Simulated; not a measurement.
Nudged elastic band run: H$_{4}$N$_{2}$Si

input.yaml

```yaml
crystal:
  periodic: [false, false, false]
  atoms:
    - { symbol: "N", position_ang: [-1.232195, 0.320532, -0.358077] }
    - { symbol: Si, position_ang: [-0.181994, -1.058948, -0.432848] }
    - { symbol: "N", position_ang: [1.237682, -0.403863, 0.319965] }
    - { symbol: H, position_ang: [-2.175536, 0.272543, -0.730802] }
    - { symbol: H, position_ang: [-1.034767, 1.241504, 0.029235] }
    - { symbol: H, position_ang: [1.379242, 0.535107, 0.688128] }
    - { symbol: H, position_ang: [2.068867, -0.974876, 0.4387] }
basis:
  gaussian: { orbitals: def2-SVP }
hamiltonian:
  xc: b3lyp
neb:
  order_check: false
  images: 4
  f_tol: 0.05
  max_iterations: 60
  climbing: false
  final_atoms:
    - { symbol: "N", position_ang: [-1.16081328, 0.34932748, -0.31713322] }
    - { symbol: Si, position_ang: [0.44237785, 0.11846122, 0.18763678] }
    - { symbol: "N", position_ang: [1.14184823, -1.30929689, 0.00465804] }
    - { symbol: H, position_ang: [-1.6586509, 1.2271919, -0.2346186] }
    - { symbol: H, position_ang: [-1.70849839, -0.3937394, -0.73814222] }
    - { symbol: H, position_ang: [0.90545354, 1.41856744, 0.74964338] }
    - { symbol: H, position_ang: [2.09958196, -1.47851274, 0.30225684] }
  initial_path:
    images:
      - { positions_ang: [[-1.232195, 0.320532, -0.358077], [-0.181994, -1.058948, -0.432848], [1.237682, -0.403863, 0.319965], [-2.175536, 0.272543, -0.730802], [-1.034767, 1.241504, 0.029235], [1.379242, 0.535107, 0.688128], [2.068867, -0.974876, 0.4387]] }
      - { positions_ang: [[-1.15706481, 0.41203437, -0.36449045], [-0.09844779, -0.90231478, -0.46928075], [1.0693101, -0.32761017, 0.53936439], [-2.05918017, 0.31838686, -0.78656817], [-1.16748056, 1.00501628, 0.24868105], [1.50179637, 0.23230925, 0.16651392], [1.97236587, -0.80582281, 0.62008102]] }
      - { positions_ang: [[-1.08193463, 0.50353675, -0.37090391], [-0.01490157, -0.74568157, -0.5057135], [0.90093819, -0.25135735, 0.75876378], [-1.94282434, 0.36423072, -0.84233433], [-1.30019413, 0.76852856, 0.46812709], [1.62435073, -0.07048849, -0.35510017], [1.87586474, -0.63676962, 0.80146203]] }
      - { positions_ang: [[-1.06765828, 0.50929585, -0.36271515], [0.1099728, -0.51019972, -0.38161654], [0.88177144, -0.43244413, 0.69570239], [-1.83944732, 0.5551605, -0.74309765], [-1.4349404, 0.44147987, 0.31465165], [1.52959304, 0.1062036, -0.34279709], [1.88200773, -0.73749696, 0.7741734]] }
      - { positions_ang: [[-1.11423578, 0.42931166, -0.33992419], [0.27617532, -0.19586925, -0.09698988], [1.01180984, -0.87087051, 0.35018021], [-1.74904911, 0.8911762, -0.48885813], [-1.5717194, 0.02387024, -0.21174529], [1.21752329, 0.76238552, 0.20342314], [1.99079484, -1.10800485, 0.53821512]] }
      - { positions_ang: [[-1.16081328, 0.34932748, -0.31713322], [0.44237785, 0.11846122, 0.18763678], [1.14184823, -1.30929689, 0.00465804], [-1.6586509, 1.2271919, -0.2346186], [-1.70849839, -0.3937394, -0.73814222], [0.90545354, 1.41856744, 0.74964338], [2.09958196, -1.47851274, 0.30225684]] }
```

Launched with:

```bash
$ dft run input.yaml --threads 1 --pin off --max-ram 2048MiB --backend cpu --events-out ev --progress --plain --runs-dir out
```

Output, in part (warnings, iteration lines):

```
NEB end point (image 0): max|allowed force component| = 1.596e-2 eV/Å (the criterion of neb.relax_end_points is 1.000e-2)
NEB end point (image 5): max|allowed force component| = 2.214e-2 eV/Å (the criterion of neb.relax_end_points is 1.000e-2)
NEB iter   1: max|band force component| = 6.197e1 eV/Å  barrier→ = 32.3364 eV  barrier← = 31.3706 eV  Δτ_max = 0.1996 Å  (145 SCF iters)
NEB iter   2: max|band force component| = 1.897e1 eV/Å  barrier→ = 9.2448 eV  barrier← = 8.2791 eV  Δτ_max = 0.2000 Å  (115 SCF iters)
NEB iter   3: max|band force component| = 1.034e1 eV/Å  barrier→ = 5.5360 eV  barrier← = 4.5702 eV  Δτ_max = 0.1473 Å  (113 SCF iters)
NEB iter   4: max|band force component| = 4.656e0 eV/Å  barrier→ = 3.3712 eV  barrier← = 2.4054 eV  Δτ_max = 0.1896 Å  (117 SCF iters)
NEB iter   5: max|band force component| = 1.994e0 eV/Å  barrier→ = 3.0518 eV  barrier← = 2.0860 eV  Δτ_max = 0.0738 Å  (111 SCF iters)
NEB iter   6: max|band force component| = 1.198e0 eV/Å  barrier→ = 2.9286 eV  barrier← = 1.9628 eV  Δτ_max = 0.0813 Å  (106 SCF iters)
NEB iter   7: max|band force component| = 8.529e-1 eV/Å  barrier→ = 2.7689 eV  barrier← = 1.8031 eV  Δτ_max = 0.1567 Å  (107 SCF iters)
NEB iter   8: max|band force component| = 4.798e-1 eV/Å  barrier→ = 2.7351 eV  barrier← = 1.7693 eV  Δτ_max = 0.1022 Å  (106 SCF iters)
NEB iter   9: max|band force component| = 3.059e-1 eV/Å  barrier→ = 2.7779 eV  barrier← = 1.8121 eV  Δτ_max = 0.0437 Å  (105 SCF iters)
NEB iter  10: max|band force component| = 1.794e-1 eV/Å  barrier→ = 2.7163 eV  barrier← = 1.7506 eV  Δτ_max = 0.0656 Å  (100 SCF iters)
NEB iter  11: max|band force component| = 2.503e-1 eV/Å  barrier→ = 2.6529 eV  barrier← = 1.6871 eV  Δτ_max = 0.0330 Å  (105 SCF iters)
NEB iter  12: max|band force component| = 2.786e-1 eV/Å  barrier→ = 2.6819 eV  barrier← = 1.7161 eV  Δτ_max = 0.0164 Å  (99 SCF iters)
NEB iter  13: max|band force component| = 6.085e-2 eV/Å  barrier→ = 2.6858 eV  barrier← = 1.7200 eV  Δτ_max = 0.0327 Å  (98 SCF iters)
NEB iter  14: max|band force component| = 1.336e-1 eV/Å  barrier→ = 2.6893 eV  barrier← = 1.7235 eV  Δτ_max = 0.0164 Å  (98 SCF iters)
NEB iter  15: max|band force component| = 1.516e-1 eV/Å  barrier→ = 2.6765 eV  barrier← = 1.7107 eV  Δτ_max = 0.0328 Å  (97 SCF iters)
NEB iter  16: max|band force component| = 1.645e-1 eV/Å  barrier→ = 2.6568 eV  barrier← = 1.6910 eV  Δτ_max = 0.0651 Å  (99 SCF iters)
NEB iter  17: max|band force component| = 2.186e-1 eV/Å  barrier→ = 2.6558 eV  barrier← = 1.6900 eV  Δτ_max = 0.1296 Å  (106 SCF iters)
NEB iter  18: max|band force component| = 4.811e-1 eV/Å  barrier→ = 2.5683 eV  barrier← = 1.6025 eV  Δτ_max = 0.0655 Å  (111 SCF iters)
NEB iter  19: max|band force component| = 5.793e-1 eV/Å  barrier→ = 2.5195 eV  barrier← = 1.5537 eV  Δτ_max = 0.1305 Å  (104 SCF iters)
NEB iter  20: max|band force component| = 7.540e-1 eV/Å  barrier→ = 2.3696 eV  barrier← = 1.4038 eV  Δτ_max = 0.1977 Å  (113 SCF iters)
NEB iter  21: max|band force component| = 7.568e-1 eV/Å  barrier→ = 2.1936 eV  barrier← = 1.2278 eV  Δτ_max = 0.1972 Å  (116 SCF iters)
NEB iter  22: max|band force component| = 1.022e0 eV/Å  barrier→ = 2.1826 eV  barrier← = 1.2168 eV  Δτ_max = 0.0993 Å  (116 SCF iters)
NEB iter  23: max|band force component| = 8.820e-1 eV/Å  barrier→ = 2.1897 eV  barrier← = 1.2239 eV  Δτ_max = 0.0971 Å  (114 SCF iters)
NEB iter  24: max|band force component| = 9.223e-1 eV/Å  barrier→ = 2.2966 eV  barrier← = 1.3308 eV  Δτ_max = 0.0995 Å  (111 SCF iters)
NEB iter  25: max|band force component| = 7.146e-1 eV/Å  barrier→ = 2.4075 eV  barrier← = 1.4417 eV  Δτ_max = 0.0889 Å  (109 SCF iters)
NEB iter  26: max|band force component| = 5.531e-1 eV/Å  barrier→ = 2.3887 eV  barrier← = 1.4229 eV  Δτ_max = 0.2000 Å  (106 SCF iters)
NEB iter  27: max|band force component| = 8.767e-1 eV/Å  barrier→ = 2.2458 eV  barrier← = 1.2800 eV  Δτ_max = 0.1013 Å  (114 SCF iters)
NEB iter  28: max|band force component| = 4.835e-1 eV/Å  barrier→ = 2.0121 eV  barrier← = 1.0463 eV  Δτ_max = 0.1004 Å  (107 SCF iters)
NEB iter  29: max|band force component| = 5.969e-1 eV/Å  barrier→ = 2.0274 eV  barrier← = 1.0616 eV  Δτ_max = 0.0500 Å  (105 SCF iters)
NEB iter  30: max|band force component| = 6.209e-1 eV/Å  barrier→ = 2.0074 eV  barrier← = 1.0416 eV  Δτ_max = 0.0989 Å  (97 SCF iters)
NEB iter  31: max|band force component| = 7.968e-1 eV/Å  barrier→ = 2.0339 eV  barrier← = 1.0681 eV  Δτ_max = 0.1950 Å  (109 SCF iters)
NEB iter  32: max|band force component| = 1.068e0 eV/Å  barrier→ = 2.3162 eV  barrier← = 1.3504 eV  Δτ_max = 0.1924 Å  (112 SCF iters)
NEB iter  33: max|band force component| = 1.240e0 eV/Å  barrier→ = 2.9130 eV  barrier← = 1.9472 eV  Δτ_max = 0.0764 Å  (113 SCF iters)
NEB iter  34: max|band force component| = 9.516e-1 eV/Å  barrier→ = 2.7676 eV  barrier← = 1.8019 eV  Δτ_max = 0.0989 Å  (97 SCF iters)
NEB iter  35: max|band force component| = 6.242e-1 eV/Å  barrier→ = 2.3293 eV  barrier← = 1.3635 eV  Δτ_max = 0.0990 Å  (103 SCF iters)
NEB iter  36: max|band force component| = 4.901e-1 eV/Å  barrier→ = 2.2083 eV  barrier← = 1.2425 eV  Δτ_max = 0.1014 Å  (99 SCF iters)
NEB iter  37: max|band force component| = 3.286e-1 eV/Å  barrier→ = 2.4619 eV  barrier← = 1.4961 eV  Δτ_max = 0.1021 Å  (107 SCF iters)
NEB iter  38: max|band force component| = 6.449e-1 eV/Å  barrier→ = 2.7873 eV  barrier← = 1.8215 eV  Δτ_max = 0.0505 Å  (108 SCF iters)
NEB iter  39: max|band force component| = 4.743e-1 eV/Å  barrier→ = 2.9387 eV  barrier← = 1.9729 eV  Δτ_max = 0.0504 Å  (101 SCF iters)
NEB iter  40: max|band force component| = 4.557e-1 eV/Å  barrier→ = 3.0657 eV  barrier← = 2.0999 eV  Δτ_max = 0.1012 Å  (102 SCF iters)
NEB iter  41: max|band force component| = 7.564e-1 eV/Å  barrier→ = 3.2762 eV  barrier← = 2.3104 eV  Δτ_max = 0.1016 Å  (106 SCF iters)
NEB iter  42: max|band force component| = 8.200e-1 eV/Å  barrier→ = 3.4153 eV  barrier← = 2.4495 eV  Δτ_max = 0.1865 Å  (108 SCF iters)
NEB iter  43: max|band force component| = 1.035e0 eV/Å  barrier→ = 3.1813 eV  barrier← = 2.2155 eV  Δτ_max = 0.1011 Å  (104 SCF iters)
NEB iter  44: max|band force component| = 7.502e-1 eV/Å  barrier→ = 2.8463 eV  barrier← = 1.8806 eV  Δτ_max = 0.1944 Å  (106 SCF iters)
NEB iter  45: max|band force component| = 4.355e0 eV/Å  barrier→ = 2.4993 eV  barrier← = 1.5335 eV  Δτ_max = 0.0984 Å  (105 SCF iters)
NEB iter  46: max|band force component| = 5.147e-1 eV/Å  barrier→ = 2.1527 eV  barrier← = 1.1869 eV  Δτ_max = 0.0978 Å  (105 SCF iters)
NEB iter  47: max|band force component| = 4.310e-1 eV/Å  barrier→ = 1.9336 eV  barrier← = 0.9678 eV  Δτ_max = 0.1996 Å  (100 SCF iters)
NEB iter  48: max|band force component| = 5.408e-1 eV/Å  barrier→ = 1.4627 eV  barrier← = 0.4969 eV  Δτ_max = 0.1011 Å  (108 SCF iters)
NEB iter  49: max|band force component| = 2.866e-1 eV/Å  barrier→ = 1.5144 eV  barrier← = 0.5486 eV  Δτ_max = 0.1006 Å  (100 SCF iters)
NEB iter  50: max|band force component| = 2.040e-1 eV/Å  barrier→ = 1.5940 eV  barrier← = 0.6283 eV  Δτ_max = 0.1005 Å  (105 SCF iters)
NEB iter  51: max|band force component| = 3.137e-1 eV/Å  barrier→ = 1.7205 eV  barrier← = 0.7548 eV  Δτ_max = 0.0969 Å  (108 SCF iters)
NEB iter  52: max|band force component| = 5.771e-1 eV/Å  barrier→ = 1.7809 eV  barrier← = 0.8151 eV  Δτ_max = 0.1013 Å  (109 SCF iters)
NEB iter  53: max|band force component| = 7.136e-1 eV/Å  barrier→ = 1.9581 eV  barrier← = 0.9923 eV  Δτ_max = 0.2000 Å  (107 SCF iters)
NEB iter  54: max|band force component| = 1.027e0 eV/Å  barrier→ = 2.6215 eV  barrier← = 1.6557 eV  Δτ_max = 0.1986 Å  (114 SCF iters)
NEB iter  55: max|band force component| = 2.117e0 eV/Å  barrier→ = 3.6878 eV  barrier← = 2.7220 eV  Δτ_max = 0.1004 Å  (117 SCF iters)
NEB iter  56: max|band force component| = 2.321e0 eV/Å  barrier→ = 4.1045 eV  barrier← = 3.1387 eV  Δτ_max = 0.0499 Å  (115 SCF iters)
NEB iter  57: max|band force component| = 2.207e0 eV/Å  barrier→ = 4.0702 eV  barrier← = 3.1044 eV  Δτ_max = 0.0499 Å  (107 SCF iters)
NEB iter  58: max|band force component| = 1.907e0 eV/Å  barrier→ = 3.9114 eV  barrier← = 2.9456 eV  Δτ_max = 0.0501 Å  (109 SCF iters)
NEB iter  59: max|band force component| = 2.055e0 eV/Å  barrier→ = 3.7858 eV  barrier← = 2.8200 eV  Δτ_max = 0.0997 Å  (109 SCF iters)
NEB iter  60: max|band force component| = 2.517e0 eV/Å  barrier→ = 3.5263 eV  barrier← = 2.5605 eV  Δτ_max = 0.1971 Å  (117 SCF iters)
Error: NEB band did not converge after 60 iterations: max|band force component| = 2.52e0 eV/Å (threshold 5.0e-2); raise `neb.max_iterations` in a new run, which can start from the last band evaluated (`neb.initial_path`, with `crystal.atoms` and `neb.final_atoms` set to its first and last images), …
```

The run ended unconverged. The band didn't meet its force threshold, so its energies are provisional: the largest band force was still 2.52 eV/Å, and over the last iterations the top moved between 3.53 and 3.91 eV. Neighbouring images lie up to 2.3 Å apart, so the band is torn or far too coarse. The orbitals stay closed-shell, which can raise the energy where a bond breaks towards radicals; this wasn't checked here.

Final band (atoms are numbered from 1 in the order of the input):

```
image  path coordinate (Å)  energy (eV)  N3–H6 (Å)  Si2–H6 (Å)
    0                 0.00         0.00       1.02        2.50
    1                 1.53         0.65       1.02        2.48
    2                 3.06         2.51       0.94        1.66
    3                 5.02         3.53       1.75        1.47
    4                 7.17         3.03       3.40        1.84
    5                 9.52         0.97       2.84        1.49
```

Time of the run: 14 min on 1 thread of Intel(R) Xeon(R) Processor @ 2.50GHz (Skylake/Cascade Lake), with other jobs on the host, peak memory 0.13 GiB.
